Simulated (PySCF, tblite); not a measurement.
# C3H7P: changes of charge

What do calculations give for the changes of charge of C3H7P (`C=C(C)P`)?

Computed with tblite 0.8.0 and PySCF 2.14.0 and routines of our own; the level stands in each step. Atoms count from 0.

## Step 1: The starting structure

11 atoms, charge 0, multiplicity 1; geometry from: start built from the parent or by distance geometry.

## Step 2: Optimising the geometry with GFN2-xTB

Job settings and geometry (Å):

```
{"job": {"kind": "relax", "xc": "GFN2-xTB", "basis": "xTB"}, "charge": 0, "multiplicity": 1}
C      0.288800     1.569100    -0.027900
C      0.097400     0.268400    -0.089800
C     -1.218800    -0.373000     0.099700
P      1.557600    -0.840400    -0.356500
H      1.277000     1.989400    -0.136400
H     -0.528700     2.281300     0.120300
H     -1.159500    -1.133700     0.896100
H     -2.021200     0.380600     0.287100
H     -1.421200    -0.930800    -0.843900
H      2.084000    -1.129100     0.973100
H      1.055600    -2.076600    -0.973700
```

Run with:

```sh
> OMP_NUM_THREADS=1 python redox_run.py task.json out
```

The driver reads the jobs from task.json and runs them one after another.

Standard output:

```text
step      E/eV     max force
  0    -338.51202    1.865
  1    -338.66176    1.449
  2    -338.90750    1.948
  3    -339.01387    1.081
  4    -339.09102    0.671
  5    -339.11017    0.382
  6    -339.12145    0.283
  7    -339.12780    0.210
  8    -339.13216    0.169
  9    -339.13490    0.135
 10    -339.13857    0.242
 11    -339.14285    0.271
 12    -339.14699    0.210
 13    -339.15001    0.172
 14    -339.15212    0.144
 15    -339.15392    0.127
 16    -339.15569    0.110
 17    -339.15696    0.080
 18    -339.15771    0.078
 19    -339.15823    0.058
 20    -339.15867    0.060
 21    -339.15903    0.053
 22    -339.15930    0.040
 23    -339.15948    0.036
 24    -339.15960    0.034
 25    -339.15970    0.031
 26    -339.15983    0.040
 27    -339.15999    0.039
 28    -339.16018    0.046
 29    -339.16036    0.044
 30    -339.16051    0.041
 31    -339.16069    0.044
 32    -339.16095    0.054
 33    -339.16132    0.063
 34    -339.16169    0.049
 35    -339.16197    0.048
 36    -339.16225    0.056
 37    -339.16257    0.065
 38    -339.16295    0.062
 39    -339.16344    0.067
 40    -339.16421    0.084
 41    -339.16565    0.123
 42    -339.16797    0.155
 43    -339.16949    0.169
 44    -339.16691    0.297
 45    -339.17103    0.059
 46    -339.17135    0.056
 47    -339.17193    0.061
 48    -339.17210    0.045
 49    -339.17232    0.019
 50    -339.17236    0.021
 51    -339.17249    0.022
 52    -339.17254    0.018
 53    -339.17258    0.015
 54    -339.17261    0.013
 55    -339.17263    0.011
 56    -339.17266    0.012
 57    -339.17268    0.012
 58    -339.17270    0.012
 59    -339.17273    0.016
 60    -339.17277    0.019
 61    -339.17282    0.022
 62    -339.17285    0.016
 63    -339.17288    0.015
 64    -339.17291    0.015
 65    -339.17295    0.025
 66    -339.17302    0.038
 67    -339.17311    0.041
 68    -339.17321    0.028
 69    -339.17332    0.027
 70    -339.17342    0.030
 71    -339.17357    0.044
 72    -339.17379    0.074
 73    -339.17404    0.055
 74    -339.17423    0.046
 75    -339.17433    0.019
 76    -339.17436    0.021
 77    -339.17441    0.034
 78    -339.17447    0.024
 79    -339.17456    0.017
 80    -339.17464    0.023
 81    -339.17468    0.018
 82    -339.17472    0.019
 83    -339.17475    0.012
 84    -339.17476    0.008
```

The steps of the relaxation: (not every step is listed)

```
step  energy from step 0 (eV)  largest force (eV/Å)
   0                   0.0000                1.8649
   1                  -0.1497                1.4493
   2                  -0.3955                1.9484
   3                  -0.5018                1.0806
   4                  -0.5790                0.6715
   5                  -0.5981                0.3823
   6                  -0.6094                0.2835
   7                  -0.6158                0.2099
   8                  -0.6201                0.1685
  15                  -0.6419                0.1272
  22                  -0.6473                0.0398
  29                  -0.6483                0.0437
  36                  -0.6502                0.0562
  43                  -0.6575                0.1689
  50                  -0.6603                0.0209
  57                  -0.6607                0.0120
  64                  -0.6609                0.0153
  71                  -0.6615                0.0435
  78                  -0.6624                0.0244
  79                  -0.6625                0.0172
  80                  -0.6626                0.0233
  81                  -0.6627                0.0175
  82                  -0.6627                0.0189
  83                  -0.6627                0.0124
  84                  -0.6627                0.0081
```

Distances of close pairs at the start and the end, largest changes first:

```
  bond  before (Å)  after (Å)  change (Å)
P3–H10       1.470      1.398      -0.072
 P3–H9       1.459      1.398      -0.061
 C2–H7       1.117      1.088      -0.029
 C2–H8       1.115      1.090      -0.024
 C1–C2       1.476      1.497      +0.020
 C1–P3       1.853      1.836      -0.017
 C0–H5       1.094      1.079      -0.015
 C2–H6       1.103      1.090      -0.013
```

The final coordinates are the input of the step that follows.

## Step 3: Infrared spectrum with GFN2-xTB

Job settings and geometry (Å):

```
{"job": {"kind": "ir", "xc": "GFN2-xTB", "basis": "xTB"}, "charge": 0, "multiplicity": 1}
C      0.302610     1.607045    -0.095264
C      0.191640     0.286690    -0.039727
C     -1.108916    -0.423864     0.169312
P      1.702123    -0.740799    -0.225478
H      1.255577     2.086050    -0.247550
H     -0.552089     2.257428     0.007405
H     -1.067289    -1.030272     1.074276
H     -1.927234     0.286964     0.261454
H     -1.315204    -1.091717    -0.667482
H      1.401536    -1.593149     0.841146
H      1.128096    -1.639035    -1.130019
```

Standard output:

```text
mode    cm-1     km/mol
  1      65.9      5.73
  2     140.9      5.62
  3     294.0      0.47
  4     366.4      1.57
  5     375.0      0.17
  6     647.2      3.27
  7     668.1      1.38
  8     849.1      8.66
  9     859.0      1.02
 10     906.1     29.02
 11     945.7      3.96
 12    1010.4     19.41
 13    1037.4      0.22
 14    1149.6      9.00
 15    1193.6     12.39
 16    1391.4      2.87
 17    1408.6      3.60
 18    1471.0      8.27
 19    1476.5      2.42
 20    1687.3      4.87
 21    2235.1    125.01
 22    2295.7    184.71
 23    2992.0     20.11
 24    3005.9     19.02
 25    3028.5     30.56
 26    3082.4     25.28
 27    3114.2     32.32
ZPE 225.478  H(298)-E 243.766  G(298)-E 149.449 kJ/mol  S 316.34 J/(mol K)
```

Which atoms move in the most intense modes:

```
cm⁻¹  km/mol                               atoms
 906    29.0           H5 44 %, H4 28 %, C0 22 %
1010    19.4  H7 28 %, C2 20 %, H8 16 %, H6 16 %
2235   125.0                   H10 49 %, H9 48 %
2296   184.7                   H9 49 %, H10 48 %
2992    20.1                    H8 51 %, H6 40 %
3028    30.6                             H7 93 %
3082    25.3                    H5 76 %, H4 19 %
3114    32.3                    H4 73 %, H5 17 %
```

## Step 4: Optimising the geometry at PBE0-D3(BJ)/def2-SVP

Settings changed since step 3:

```diff
@@ -1,2 +1,2 @@
-{"job": {"kind": "ir", "xc": "GFN2-xTB", "basis": "xTB"}, "charge": 0, "multiplicity": 1}
+{"job": {"xc": "PBE0", "basis": "def2-SVP", "d3": "d3bj", "grid": 1, "kind": "geom"}, "charge": 0, "multiplicity": 1}
 C      0.302610     1.607045    -0.095264
```

Standard output:

```text
step   0  E = -459.38619427  max force = 0.015765
step   1  E = -459.38845279  max force = 0.004319
step   2  E = -459.38852741  max force = 0.000592
step   3  E = -459.38852897  max force = 0.000100
optimisation converged
```

Run time: 11 s. Hardware: 1 thread of Arm Neoverse V2, shared host; peak memory 0.4 GiB.

The steps of the relaxation:

```
step  energy from step 0 (eV)  largest force component (eV/Å)
   0                   0.0000                          0.8107
   1                  -0.0615                          0.2221
   2                  -0.0635                          0.0304
   3                  -0.0635                          0.0051
```

Close pairs (by a distance rule), those that changed most:

```
  bond  before (Å)  after (Å)  change (Å)
P3–H10       1.398      1.432      +0.034
 P3–H9       1.398      1.432      +0.034
 C0–H5       1.079      1.096      +0.017
 C0–H4       1.077      1.094      +0.016
 C2–H7       1.088      1.101      +0.013
 C0–C1       1.326      1.339      +0.013
 C2–H6       1.090      1.103      +0.012
 C2–H8       1.090      1.103      +0.012
```

The end geometry stands in the next job.

```
                         at the end point                value
  point group (found at 0.08 Å tolerance)                   Cs
rotational constants (GHz, main isotopes)  8.821, 4.457, 3.095
                        dipole moment (D)                 1.34
```

## Step 5: Harmonic vibrations (C₃H₇P): PBE0-D3(BJ)/def2-SVP

Job settings and geometry (Å):

```
{"job": {"xc": "PBE0", "basis": "def2-SVP", "d3": "d3bj", "grid": 2, "kind": "hessian"}, "charge": 0, "multiplicity": 1}
C      0.311769     1.606395    -0.091072
C      0.178444     0.275058    -0.036184
C     -1.137943    -0.407372     0.176181
P      1.710953    -0.731520    -0.240558
H      1.285854     2.078521    -0.247413
H     -0.554093     2.268857     0.019167
H     -1.114678    -1.033298     1.083535
H     -1.960241     0.317709     0.276171
H     -1.370767    -1.082950    -0.663426
H      1.478647    -1.627365     0.852722
H      1.177740    -1.669228    -1.182982
```

Standard output:

```text
coarse grid: 9224 points
cycle   1  E = -459.3119477663  dE =  1.346e-01  |g| = 2.689e-01  |ddm| = 3.174e+00
cycle   2  E = -459.3103717277  dE =  1.576e-03  |g| = 2.845e-01  |ddm| = 6.308e-01
cycle   3  E = -459.3335499049  dE = -2.318e-02  |g| = 2.291e-02  |ddm| = 3.444e-01
cycle   4  E = -459.3336709229  dE = -1.210e-04  |g| = 1.429e-02  |ddm| = 5.897e-02
cycle   5  E = -459.3337252042  dE = -5.428e-05  |g| = 5.116e-03  |ddm| = 2.140e-02
cycle   6  E = -459.3337319223  dE = -6.718e-06  |g| = 1.306e-03  |ddm| = 6.112e-03
final grid: 83160 points
cycle   7  E = -459.3885637874  dE = -1.439e-05  |g| = 6.699e-03  |ddm| = 2.602e-02
cycle   8  E = -459.3885549746  dE =  8.813e-06  |g| = 8.772e-03  |ddm| = 1.681e-02
cycle   9  E = -459.3885760491  dE = -2.107e-05  |g| = 1.338e-03  |ddm| = 9.908e-03
cycle  10  E = -459.3885765182  dE = -4.692e-07  |g| = 1.346e-04  |ddm| = 1.313e-03
cycle  11  E = -459.3885765236  dE = -5.344e-09  |g| = 4.113e-05  |ddm| = 2.738e-04
cycle  12  E = -459.3885765241  dE = -5.092e-10  |g| = 1.416e-05  |ddm| = 7.806e-05
cycle  13  E = -459.3885765241  dE = -5.286e-11  |g| = 2.073e-06  |ddm| = 1.845e-05
converged SCF energy = -459.3885765241

mode    cm-1
  1     126.5
  2     193.9
  3     303.3
  4     377.0
  5     392.1
  6     631.8
  7     692.6
  8     832.2
  9     895.9
 10     959.4
 11     961.8
 12    1010.4
 13    1053.8
 14    1102.2
 15    1230.5
 16    1380.5
 17    1415.5
 18    1443.9
 19    1456.9
 20    1718.2
 21    2377.7
 22    2382.9
 23    3042.4
 24    3127.4
 25    3149.0
 26    3149.3
 27    3253.2
ZPE 231.240  H(298)-E 248.834  G(298)-E 156.077 kJ/mol  S 311.11 J/(mol K)
```

It took 2.1 min on 1 thread of Arm Neoverse V2, shared host; peak memory 1.4 GiB.

Zero-point energy 231.24 kJ/mol (xTB gave 225.48).

## Step 6: Single point (C₃H₇P): wB97X-D3(BJ)/ma-def2-TZVP

Geometry: PBE0-D3(BJ)/def2-SVP.

Settings changed since step 5:

```diff
@@ -1,2 +1,2 @@
-{"job": {"xc": "PBE0", "basis": "def2-SVP", "d3": "d3bj", "grid": 2, "kind": "hessian"}, "charge": 0, "multiplicity": 1}
+{"job": {"kind": "sp", "xc": "wB97X", "basis": "ma-def2-TZVP", "d3": "d3bj", "grid": 2}, "charge": 0, "multiplicity": 1}
 C      0.311769     1.606395    -0.091072
```

Standard output:

```text
coarse grid: 9224 points
cycle   1  E = -459.9837428409  dE =  2.585e-01  |g| = 2.215e-01  |ddm| = 2.387e+00
cycle   2  E = -459.9981779089  dE = -1.444e-02  |g| = 1.095e-01  |ddm| = 4.852e-01
cycle   3  E = -460.0008256963  dE = -2.648e-03  |g| = 4.401e-02  |ddm| = 2.371e-01
cycle   4  E = -460.0013763951  dE = -5.507e-04  |g| = 1.492e-02  |ddm| = 8.594e-02
cycle   5  E = -460.0014398721  dE = -6.348e-05  |g| = 3.718e-03  |ddm| = 3.214e-02
cycle   6  E = -460.0014456680  dE = -5.796e-06  |g| = 1.121e-03  |ddm| = 1.923e-02
final grid: 83160 points
cycle   7  E = -459.9930803179  dE = -3.030e-05  |g| = 2.736e-03  |ddm| = 4.104e-02
cycle   8  E = -459.9930814773  dE = -1.159e-06  |g| = 2.000e-03  |ddm| = 5.430e-03
cycle   9  E = -459.9930824121  dE = -9.348e-07  |g| = 2.665e-04  |ddm| = 2.438e-03
cycle  10  E = -459.9930824329  dE = -2.079e-08  |g| = 1.869e-04  |ddm| = 1.635e-03
cycle  11  E = -459.9930824423  dE = -9.410e-09  |g| = 2.766e-05  |ddm| = 5.309e-04
converged SCF energy = -459.9930824423
```

Run time: 7.8 s. Hardware: 1 thread of Arm Neoverse V2, shared host; peak memory 0.63 GiB.

## Step 7: Single point (C3H7P+ (doublet)): wB97X-D3(BJ)/ma-def2-TZVP

Geometry: PBE0-D3(BJ)/def2-SVP, that of another charge or spin state.

Settings changed since step 6:

```diff
@@ -1,2 +1,2 @@
-{"job": {"kind": "sp", "xc": "wB97X", "basis": "ma-def2-TZVP", "d3": "d3bj", "grid": 2}, "charge": 0, "multiplicity": 1}
+{"job": {"kind": "sp", "xc": "wB97X", "basis": "ma-def2-TZVP", "d3": "d3bj", "grid": 2}, "charge": 1, "multiplicity": 2}
 C      0.311769     1.606395    -0.091072
```

Standard output:

```text
final grid: 83160 points
cycle   1  E = -459.6369176849  dE = -5.293e-10  |g| = 8.573e-06  |ddm| = 2.875e-05
converged SCF energy = -459.6369176849
```

Wall time 53 s (1 thread of Arm Neoverse V2, shared host); peak memory 0.77 GiB.

## Step 8: Optimising the geometry with GFN2-xTB

This step treats C₃H₇P+ (doublet), labelled `C=C(C)[PH2+]` (the label fixes atoms and charge, not where charge and spin sit).

Job settings and geometry (Å):

```
{"job": {"kind": "relax", "xc": "GFN2-xTB", "basis": "xTB"}, "charge": 1, "multiplicity": 2}
C      0.328000     1.600300    -0.096400
C      0.167700     0.283700    -0.059200
C     -1.120500    -0.415000     0.179400
P      1.708500    -0.716900    -0.261200
H      1.282600     2.074700    -0.236100
H     -0.565100     2.267100     0.010400
H     -1.114300    -1.027500     1.072500
H     -1.948800     0.326700     0.281200
H     -1.361800    -1.089800    -0.664700
H      1.469300    -1.630000     0.858000
H      1.170800    -1.673200    -1.189900
```

Standard output:

```text
step      E/eV     max force
  0    -325.42372    2.670
  1    -325.58130    1.892
  2    -325.69296    0.935
  3    -325.73712    0.859
  4    -325.80449    0.697
  5    -325.81663    0.399
  6    -325.82670    0.226
  7    -325.83248    0.168
  8    -325.83472    0.125
  9    -325.83642    0.088
 10    -325.83744    0.069
 11    -325.83804    0.068
 12    -325.83847    0.073
 13    -325.83893    0.081
 14    -325.83937    0.063
 15    -325.83964    0.038
 16    -325.83976    0.024
 17    -325.83982    0.022
 18    -325.83991    0.030
 19    -325.84003    0.036
 20    -325.84019    0.040
 21    -325.84032    0.031
 22    -325.84041    0.024
 23    -325.84047    0.021
 24    -325.84054    0.029
 25    -325.84061    0.033
 26    -325.84066    0.021
 27    -325.84069    0.016
 28    -325.84071    0.013
 29    -325.84073    0.015
 30    -325.84074    0.009
 31    -325.83935    0.422
 32    -325.84486    0.245
 33    -325.84757    0.171
 34    -325.84816    0.099
 35    -325.84859    0.074
 36    -325.84903    0.077
 37    -325.84930    0.064
 38    -325.84956    0.045
 39    -325.84977    0.052
 40    -325.85001    0.057
 41    -325.85034    0.077
 42    -325.85090    0.109
 43    -325.85192    0.129
 44    -325.85385    0.198
 45    -325.85750    0.286
 46    -325.86265    0.416
 47    -325.87504    0.439
 48    -325.90832    0.532
 49    -325.91624    0.430
 50    -325.93199    0.505
 51    -325.94637    0.267
 52    -325.95794    0.251
 53    -325.97027    0.332
 54    -325.98237    0.261
 55    -325.99911    0.256
 56    -326.00843    0.321
 57    -326.00404    0.614
 58    -326.01744    0.262
 59    -326.02102    0.210
 60    -326.02973    0.192
 61    -326.03386    0.167
 62    -326.03867    0.163
 63    -326.04176    0.166
 64    -326.04411    0.126
 65    -326.04541    0.142
 66    -326.04685    0.116
 67    -326.04829    0.108
 68    -326.04997    0.095
 69    -326.05061    0.070
 70    -326.05119    0.060
 71    -326.05151    0.045
 72    -326.05180    0.037
 73    -326.05199    0.033
 74    -326.05210    0.026
 75    -326.05218    0.022
 76    -326.05228    0.023
 77    -326.05241    0.026
 78    -326.05257    0.025
 79    -326.05268    0.021
 80    -326.05274    0.016
 81    -326.05277    0.012
 82    -326.05279    0.009
```

Along the way: (not every step is listed)

```
step  energy from step 0 (eV)  largest force (eV/Å)
   0                   0.0000                2.6705
   1                  -0.1576                1.8922
   2                  -0.2692                0.9353
   3                  -0.3134                0.8594
   4                  -0.3808                0.6971
   5                  -0.3929                0.3985
   6                  -0.4030                0.2256
   7                  -0.4088                0.1676
   8                  -0.4110                0.1250
  14                  -0.4156                0.0632
  20                  -0.4165                0.0398
  26                  -0.4169                0.0215
  32                  -0.4211                0.2445
  38                  -0.4258                0.0453
  44                  -0.4301                0.1977
  50                  -0.5083                0.5054
  56                  -0.5847                0.3208
  62                  -0.6150                0.1626
  68                  -0.6262                0.0953
  74                  -0.6284                0.0263
  77                  -0.6287                0.0265
  78                  -0.6288                0.0248
  79                  -0.6290                0.0214
  80                  -0.6290                0.0160
  81                  -0.6291                0.0124
  82                  -0.6291                0.0088
```

Distances of close pairs at the start and the end, largest changes first:

```
  bond  before (Å)  after (Å)  change (Å)
 P3–H9       1.464      1.392      -0.072
 C1–P3       1.848      1.796      -0.052
P3–H10       1.437      1.392      -0.045
 C0–H5       1.120      1.080      -0.040
 C2–H7       1.116      1.087      -0.029
 C0–C1       1.327      1.346      +0.019
 C2–H8       1.107      1.092      -0.016
 C2–H6       1.083      1.090      +0.007
```

The end geometry stands in the next job.

## Step 9: Vibrational analysis with GFN2-xTB

Job settings and geometry (Å):

```
{"job": {"kind": "ir", "xc": "GFN2-xTB", "basis": "xTB"}, "charge": 1, "multiplicity": 2}
C      0.371879     1.470817     0.113459
C      0.063038     0.175605    -0.084833
C     -1.315387    -0.381342    -0.055526
P      1.390142    -0.980176    -0.445124
H      1.366319     1.867169    -0.027609
H     -0.372588     2.175179     0.452773
H     -1.411219    -1.157203     0.704406
H     -2.043087     0.400370     0.147732
H     -1.571070    -0.832294    -1.016231
H      2.535180    -0.532598     0.208094
H      1.034824    -2.203646     0.115752
```

Standard output:

```text
mode    cm-1     km/mol
  1     -12.5      2.98
  2     190.7     13.49
  3     282.5      0.45
  4     363.7     10.91
  5     379.9     33.38
  6     500.8    119.59
  7     644.3     14.68
  8     656.5      9.78
  9     682.1     39.57
 10     886.3     62.50
 11     910.5     30.97
 12     922.4     15.83
 13     982.8     18.52
 14    1015.0      4.44
 15    1153.6     12.99
 16    1355.6     24.25
 17    1379.1     78.99
 18    1425.3     29.56
 19    1436.9     11.28
 20    1535.9     46.12
 21    2265.8      0.69
 22    2357.3     13.59
 23    2992.9      3.43
 24    3013.3      7.14
 25    3057.7      2.67
 26    3073.7     26.79
 27    3103.9      6.64
ZPE 218.803  H(298)-E 237.932  G(298)-E 139.618 kJ/mol  S 329.75 J/(mol K)
```

Which atoms move in the most intense modes:

```
cm⁻¹  km/mol                               atoms
 380    33.4                    C1 42 %, H5 11 %
 501   119.6  H4 30 %, H5 19 %, H9 13 %, C1 13 %
 682    39.6          H10 47 %, H4 20 %, H5 15 %
 886    62.5          H10 31 %, H9 31 %, H5 11 %
 910    31.0           H5 26 %, H4 26 %, C0 18 %
1379    79.0  H8 38 %, H6 33 %, C2 15 %, H7 12 %
1425    29.6                    H8 45 %, H7 37 %
1536    46.1                    C1 48 %, C0 38 %
```

## Step 10: Relaxing the molecule at PBE0-D3(BJ)/def2-SVP

This step treats C3H7P+ (doublet), labelled `C=C(C)[PH2+]` (the label fixes atoms and charge, not where charge and spin sit).

Settings changed since step 9:

```diff
@@ -1,2 +1,2 @@
-{"job": {"kind": "ir", "xc": "GFN2-xTB", "basis": "xTB"}, "charge": 1, "multiplicity": 2}
+{"job": {"xc": "PBE0", "basis": "def2-SVP", "d3": "d3bj", "grid": 1, "kind": "geom"}, "charge": 1, "multiplicity": 2}
 C      0.371879     1.470817     0.113459
```

Standard output:

```text
step   0  E = -459.07800215  max force = 0.029863
step   1  E = -459.08106890  max force = 0.005730
step   2  E = -459.08123519  max force = 0.001009
step   3  E = -459.08125613  max force = 0.000328
step   4  E = -459.08126114  max force = 0.000275
optimisation converged
```

Run time: 25 s. Hardware: 1 thread of Arm Neoverse V2, shared host; peak memory 0.4 GiB.

Relaxation path:

```
step  energy from step 0 (eV)  largest force component (eV/Å)
   0                   0.0000                          1.5356
   1                  -0.0835                          0.2946
   2                  -0.0880                          0.0519
   3                  -0.0885                          0.0169
   4                  -0.0887                          0.0141
```

Distances of close pairs at the start and the end, largest changes first:

```
  bond  before (Å)  after (Å)  change (Å)
 C1–P3       1.796      1.755      -0.041
 C0–C1       1.346      1.371      +0.025
 P3–H9       1.392      1.412      +0.019
P3–H10       1.392      1.411      +0.019
 C0–H5       1.080      1.095      +0.016
 C0–H4       1.080      1.094      +0.015
 C2–H7       1.087      1.098      +0.011
 C2–H8       1.092      1.102      +0.010
```

The end geometry stands in the next job.

```
                         at the end point                value
  point group (found at 0.08 Å tolerance)                   C1
rotational constants (GHz, main isotopes)  8.743, 4.733, 3.158
                                     ⟨S²⟩                0.774
```

(Continued in part 2 of 2.)
